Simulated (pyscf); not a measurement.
Thermochemistry of product channels of HO–Hf(OH)(OH)–Cl (SMILES [OH][Hf]([OH])([OH])[Cl]) + H₂ (SMILES [H][H]) on the singlet surface, in eV, from ωB97M-D3(BJ)/def2-TZVP energies (ideal gas, 1 atm, RRHO with modes under 100 cm⁻¹ raised to 100, one conformer, R ln 2 for chiral ones without a mode under 150 cm⁻¹). Single points on ωB97X-D3(BJ)/def2-SVP structures (PySCF, gas phase).

```json
[
 {"products": "H₂O (SMILES O) + HO–HfH(OH)–Cl (SMILES [OH][HfH]([OH])[Cl])", "ΔE": "+1.52", "ΔH(298 K)": "+1.63", "ΔG(600 K)": "+1.48", "ΔG(900 K)": "[?]"},
 {"products": "HO–HfH(OH)–OH (SMILES [OH][HfH]([OH])[OH]) + HCl (SMILES Cl)", "ΔE": "[?]", "ΔH(298 K)": "+1.88", "ΔG(600 K)": "+1.78", "ΔG(900 K)": "+1.75"}
]
```

Question: What belongs in the gaps?

Answer: 
- H₂O (SMILES O) + HO–HfH(OH)–Cl (SMILES [OH][HfH]([OH])[Cl]), ΔG(900 K): +1.44
- HO–HfH(OH)–OH (SMILES [OH][HfH]([OH])[OH]) + HCl (SMILES Cl), ΔE: +1.86

These are energies of the channels, which say nothing of barriers. Elements past Kr carry the def2 core potentials, without spin-orbit coupling.
